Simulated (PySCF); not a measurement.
Gas-phase reaction: N + 4 CH3NH2 → 5 NH2 + C4H10 (n-butane)

Method: PySCF energies plus ideal-gas RRHO corrections (1 bar). † marks an energy on the PBE0/def2-TZVP geometry and frequencies. CCSD(T) freezes the core. Open shells (unrestricted): N (multiplicity 4), NH2 (multiplicity 2); the rest are closed-shell singlets. B3LYP is the form with VWN-RPA correlation. CCSD(T) isn't extrapolated to the basis-set limit.

B3LYP/def2-TZVP† gives ΔH°(298 K) = 374 kJ.

Task: What do CCSD(T)/def2-SVP†, LDA/def2-TZVP†, ωB97X-V/def2-TZVP† give?

Result: CCSD(T)/def2-SVP†: 428 kJ; LDA/def2-TZVP†: 547 kJ; ωB97X-V/def2-TZVP†: 410 kJ. For scale, ΔH°(298 K) is 374 kJ at this level, 418 kJ at ωB97M-V/def2-TZVP†, and runs from 280 to 588 kJ over the 18 levels computed.
